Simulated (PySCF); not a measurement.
## Curvature of the energy in the electron number along group 16, charge -1

Calculated with PySCF 2.14, in aug-cc-pV(D+d)Z, non-relativistic, aug-cc-pVDZ-PP with ECP10MDF, ECP, aug-cc-pVDZ-PP with ECP28MDF, ECP, aug-cc-pVDZ-PP with ECP60MDF, ECP: one orbital is emptied in steps, and each cell gives the departure of E from the straight line at half an electron, in eV (from a cubic fit). The exact functional gives zero.

```
species  orbital    LDA    PBE  r2SCAN   PBE0  BHandHLYP  LC-wPBE
     S⁻  3p beta  -0.91  -0.87   -0.80  -0.58      -0.32     0.07
    Se⁻  4p beta  -0.85  -0.81   -0.74  -0.55      -0.32     0.07
    Te⁻  5p beta  -0.77  -0.74   -0.67  -0.51      -0.31     0.08
    Po⁻  6p beta  -0.74  -0.71   -0.64  -0.49      -0.30     0.08
```

Task: How does the mean departure depend on the functional?

Result: LDA -0.82 eV; PBE -0.78 eV; r2SCAN -0.71 eV; PBE0 -0.53 eV; BHandHLYP -0.31 eV; LC-wPBE 0.08 eV. Semilocal functionals are convex (delocalisation error), and exact exchange removes curvature roughly in proportion to its share, so among the functionals the range-separated hybrids usually come closest to zero.

At the full anion the orbital energy is positive in some cells, where the basis helps to hold the electron.

No spin-orbit coupling is included.

Run times: 24 timed runs behind this needed 0.47 to 7.8 s of wall time each (median 2.8 s), on one thread of Arm Neoverse V1 or Arm Neoverse V2. The hosts were shared with other jobs.
